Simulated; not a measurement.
A run for the program: U-r2SCAN/cc-pVTZ on C2H4O (SMILES CC=O), a point of a bond scan (R = 1.800 Å).

Input:
```yaml
crystal:
  periodic: [false, false, false]
  atoms:
    - {symbol: C, position_ang: [-1.15037850, 0.20769408, -0.11331610]}
    - {symbol: C, position_ang: [0.61247596, 0.28889820, 0.24355916]}
    - {symbol: O, position_ang: [1.40471204, -0.57991895, -0.01129824]}
    - {symbol: H, position_ang: [-1.43028671, 1.04635576, -0.75764252]}
    - {symbol: H, position_ang: [-1.71561712, 0.32455329, 0.81604271]}
    - {symbol: H, position_ang: [-1.40678075, -0.73523191, -0.59229731]}
    - {symbol: H, position_ang: [0.94953970, 1.22713113, 0.73501282]}
basis:
  gaussian:
    orbitals: cc-pVTZ
hamiltonian:
  xc: {name: r2SCAN}
magnetization: {spin_polarized: true, initial_magnetization: 0}
```

The head of its log:

```
WARN dft: RAYON_NUM_THREADS=2 ignored (pool sized by the plan → 2); use --threads N
Functional definition: r2SCAN
integrals: 0.04 GiB planned
735 factors; their error is unknown
mean field: 0.55 GiB planned
mean field evaluation 1: about -4178.1878 eV, gradient 3.9e1 eV
mean field evaluation 2: about -4169.2168 eV, gradient 6.0e1 eV
```

Question: Give the final energy of this run.

Answer: -153.7736 hartree.
